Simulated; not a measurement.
**Redistribution: C4H11N + C4H8O → C4H10O + C4H9N**

Species: C4H11N (tert-butylamine) `CC(C)(C)N`, singlet; C4H8O `OC1CCC1`, singlet; C4H10O (tert-butanol) `CC(C)(C)O`, singlet; C4H9N `NC1CCC1`, singlet. The partners trade NH2 for OH; both sit on C, so the bond types are kept.

Shapes, held fixed at every level: PBE0-D4/def2-TZVP. Flexible molecules stand in one conformer, not always the lowest. Programs: an electronic-structure code. Electronic energies: no zero-point or thermal term.

```csv
level,kind,ΔE (kJ/mol),less CCSD(T)/CBS estimate
HF/def2-TZVPP,Hartree–Fock,-4.3,-2.3
SPW92/def2-TZVPP,LDA,-1.9,+0.1
r2SCAN0-D4/def2-TZVPP,global hybrid,-2.5,-0.5
wB97X-V/def2-TZVPP,range-separated hybrid,-2.6,-0.6
MP2/def2-TZVPP,perturbation theory,-0.9,+1.1
CCSD/def2-SVP,coupled cluster or CI,-2.4,-0.4
CCSD(T)/def2-TZVPP,coupled cluster or CI,-1.7,+0.3
CCSD(T)/CBS estimate,coupled cluster or CI,-2.0,0.0
```

The highest level, CCSD(T)/CBS estimate, gives ΔE = -2.0 kJ/mol; the levels span -4.3 to -0.9. That is about zero within the method's error. The column of differences is taken from that level and isn't an error. No measured value is set beside it here. The CBS estimate extrapolates MP2 from def2-TZVPP and def2-QZVPP and adds CCSD(T) − MP2 in the triple-zeta set, cores frozen.

Run times: 23 of the runs behind this (inputs of 13 to 16 atoms) took 1.1 s to 17 min of wall time each (median 10 s), on 4 threads of Arm Neoverse V1 or Arm Neoverse V2 (where recorded). Some hosts were shared, so the times are rough. The program was a development build.
